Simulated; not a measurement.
Related cells compared by their volume per atom.

Cell A: H5C7 (P2₁/c), a crystal of anthracene molecules, C14H10, 48 atoms in the cell, k-point mesh 5×6×4 on the run's own vectors.
```
CELL_PARAMETERS angstrom
      8.39771     0.00000    -0.06130
      0.00000     5.94223     0.00000
     -6.31049     0.00000     9.11385
ATOMIC_POSITIONS crystal
  C  0.08825 0.02988 0.36973
  C  0.99675 0.81589 0.31977
  C  0.93977 0.73575 0.18426
  C  0.96909 0.86511 0.09036
  C  0.91197 0.78669 0.95159
  C  0.94027 0.91610 0.85977
  C  0.88103 0.84015 0.71754
  C  0.91175 0.97012 0.63027
  C  0.00325 0.18411 0.68023
  C  0.06023 0.26425 0.81574
  C  0.03091 0.13489 0.90964
  C  0.08803 0.21331 0.04841
  C  0.05973 0.08390 0.14023
  C  0.11897 0.15985 0.28246
  H  0.13487 0.09116 0.47810
  H  0.97220 0.71424 0.38953
  H  0.87053 0.57158 0.14618
  H  0.84268 0.62205 0.91384
  H  0.81156 0.67578 0.68001
  H  0.86513 0.90884 0.52190
  H  0.02780 0.28576 0.61047
  H  0.12947 0.42842 0.85382
  H  0.15732 0.37795 0.08616
  H  0.18844 0.32422 0.31999
  C  0.41175 0.52988 0.63027
  C  0.50325 0.31589 0.68023
  C  0.56023 0.23575 0.81574
  C  0.53091 0.36511 0.90964
  C  0.58803 0.28669 0.04841
  C  0.55973 0.41610 0.14023
  C  0.61897 0.34015 0.28246
  C  0.58825 0.47012 0.36973
  C  0.49675 0.68411 0.31977
  C  0.43977 0.76425 0.18426
  C  0.46909 0.63489 0.09036
  C  0.41197 0.71331 0.95159
  C  0.44027 0.58390 0.85977
  C  0.38103 0.65985 0.71754
  H  0.36513 0.59116 0.52190
  H  0.52780 0.21424 0.61047
  H  0.62947 0.07158 0.85382
  H  0.65732 0.12205 0.08616
  H  0.68844 0.17578 0.31999
  H  0.63487 0.40884 0.47810
  H  0.47220 0.78576 0.38953
  H  0.37053 0.92842 0.14618
  H  0.34268 0.87795 0.91384
  H  0.31156 0.82422 0.68001
```

Cell B: H5C7 (P2₁), a crystal of phenanthrene molecules, the bent isomer of anthracene, 48 atoms in the cell; this is a structure built by hand that this text hasn't matched to a measured one, k-point mesh 4×6×4 on the run's own vectors.
```
CELL_PARAMETERS angstrom
      9.19660     0.00000     1.18280
      0.00000     5.85783     0.00000
     -0.11422     0.00000     8.57323
ATOMIC_POSITIONS crystal
  C  0.63748 0.77549 0.42934
  C  0.73368 0.60500 0.46876
  C  0.87898 0.61270 0.40965
  C  0.93496 0.79164 0.31027
  C  0.83733 0.96726 0.27331
  C  0.68911 0.95386 0.33317
  C  0.89031 0.15520 0.17692
  C  0.03328 0.17134 0.12009
  C  0.13464 0.99869 0.15266
  C  0.28210 0.01599 0.09068
  C  0.38062 0.84780 0.11799
  C  0.33368 0.65621 0.20912
  C  0.18991 0.63631 0.27235
  C  0.08668 0.80557 0.24625
  H  0.52295 0.76698 0.47460
  H  0.69488 0.46580 0.54673
  H  0.95055 0.47786 0.44169
  H  0.61617 0.08820 0.30184
  H  0.81365 0.28624 0.14985
  H  0.07273 0.31636 0.04793
  H  0.31580 0.16516 0.01957
  H  0.49412 0.86449 0.07019
  H  0.41090 0.52343 0.23197
  H  0.15739 0.48673 0.34312
  C  0.36252 0.27549 0.57066
  C  0.26632 0.10500 0.53124
  C  0.12102 0.11270 0.59035
  C  0.06504 0.29164 0.68973
  C  0.16267 0.46726 0.72669
  C  0.31089 0.45386 0.66683
  C  0.10969 0.65520 0.82308
  C  0.96672 0.67134 0.87991
  C  0.86536 0.49869 0.84734
  C  0.71790 0.51599 0.90932
  C  0.61938 0.34780 0.88201
  C  0.66632 0.15621 0.79088
  C  0.81009 0.13631 0.72765
  C  0.91332 0.30557 0.75375
  H  0.47705 0.26698 0.52540
  H  0.30512 0.96580 0.45327
  H  0.04945 0.97786 0.55831
  H  0.38383 0.58820 0.69816
  H  0.18635 0.78624 0.85015
  H  0.92727 0.81636 0.95207
  H  0.68420 0.66516 0.98043
  H  0.50588 0.36449 0.92981
  H  0.58910 0.02343 0.76803
  H  0.84261 0.98673 0.65688
```

Plane-wave PAW calculations with the program, its default PAW set. Each column's cells are at rest at that level. The structures are the rest points that the relaxations reached, not proven lowest. Larger cells are relaxed from a start prepared with the learned potential CHGNet, on a coarser mesh till forces fall under 0.03 eV/Å, which some starts already meet. The meshes named are those of the closing points.

Values (Å³):

```
system  PBE+D3(BJ)  r2SCAN+D4 (own geometry)
------  ----------  ------------------------
A             9.43                      9.27
B             9.64                      9.53
```

With PBE+D3(BJ) the value of B exceeds that of A by 0.21 Å³. With r2SCAN+D4 (own geometry) the value of B exceeds that of A by 0.26 Å³.
